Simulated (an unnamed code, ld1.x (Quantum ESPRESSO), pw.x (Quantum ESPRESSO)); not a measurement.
pw.x on fcc Ra: one setting changed

Potential: PAW, ld1.x (Quantum ESPRESSO) 7.5, PBEsol; core [Xe] 4f14 5d10, reference 6s2 6p6 6d0 7s1.5 7p0; waves: 6s (bound): rcut 2.35, rcutus 2.75 bohr; 7s (bound): rcut 2.35, rcutus 2.75 bohr; 6p (bound): rcut 1.96, rcutus 2.08 bohr; 7p (bound, empty): rcut 1.96, rcutus 2.08 bohr; 6d (bound, empty): rcut 3.55, rcutus 4.50 bohr; 6d channel at 2.45 Ry: rcut 3.55, rcutus 4.50 bohr; local part: all-electron potential smoothed inside 2.15 bohr (lloc = -1); core correction: Bessel-smoothed model core, default radius (core density twice the valence density); augmentation: GAUSS, radius 2.55 bohr.

The reference run (k-mesh 9³, cutoffs 40/320 Ry, Fermi–Dirac 0.01 Ry, mixing_beta 0.4, conv_thr 1e-9, no spin) gives -0.41 GPa at 68.232 Å³/atom, where all-electron LAPW gives -0.33 GPa. This run, with its own iteration cap, changes startingwfc to random.

```
&control
  calculation='scf', prefix='x', pseudo_dir='./', outdir='./tmp', tstress=.true., disk_io='none'
/
&system
  ibrav=0, nat=1, ntyp=1, ecutwfc=40, ecutrho=320, nbnd=12,
  occupations='smearing', smearing='fd', degauss=0.01
/
&electrons
  conv_thr=1e-09, mixing_beta=0.4, electron_maxstep=50, startingwfc='random'
/
ATOMIC_SPECIES
Ra 1.0 Ra.UPF
CELL_PARAMETERS angstrom
  0.00000000 3.24329188 3.24329188
  3.24329188 0.00000000 3.24329188
  3.24329188 3.24329188 0.00000000
ATOMIC_POSITIONS crystal
Ra 0.0000 0.0000 0.0000
K_POINTS automatic
9 9 9 0 0 0
```

```bash
pw.x < Ra.scf.in > Ra.scf.out
```

Problem. How does the run end?

Solution. It converges in 21 iterations; the free energy moves by +0.0 meV/atom and the pressure by +0.00 GPa. The result is that of the reference run.

```
Message from routine setup:
     using ibrav=0 with symmetry is DISCOURAGED, use correct ibrav instead
     lattice parameter (alat)  =       8.6676  a.u.
     unit-cell volume          =     460.4524 (a.u.)^3
     number of electrons       =        10.00
     number of Kohn-Sham states=           12
     kinetic-energy cutoff     =      40.0000  Ry
     charge density cutoff     =     320.0000  Ry
     scf convergence threshold =      1.0E-09
     Exchange-correlation= SLA  PW   PSX  PSC
     number of k points=    35  Fermi-Dirac smearing, width (Ry)=  0.0100
     iteration #  1     ecut=    40.00 Ry     beta= 0.40
     total energy              =    -898.20908866 Ry
     estimated scf accuracy    <       0.35079457 Ry
     iteration #  2     ecut=    40.00 Ry     beta= 0.40
     total energy              =    -898.33173487 Ry
     estimated scf accuracy    <       0.00863978 Ry
     iteration #  3     ecut=    40.00 Ry     beta= 0.40
     total energy              =    -898.35585341 Ry
     estimated scf accuracy    <       0.01743469 Ry
     [... 15 iterations left out ...]
     iteration # 19     ecut=    40.00 Ry     beta= 0.40
     total energy              =    -898.35863623 Ry
     estimated scf accuracy    <       0.00000008 Ry
     iteration # 20     ecut=    40.00 Ry     beta= 0.40
     total energy              =    -898.35863623 Ry
     estimated scf accuracy    <       0.00000001 Ry
     iteration # 21     ecut=    40.00 Ry     beta= 0.40
     the Fermi energy is     5.9248 ev
!    total energy              =    -898.35863623 Ry
     estimated scf accuracy    <          2.9E-10 Ry
     smearing contrib. (-TS)   =      -0.00589894 Ry
     convergence has been achieved in  21 iterations
          total   stress  (Ry/bohr**3)                   (kbar)     P=       -4.06
     Message from routine punch:
     Nothing written, as per user request (disk_io='none')
```

The run took about 42 s on one core of a shared host (Neoverse-V1, 64 threads, 503 GiB, load 20).
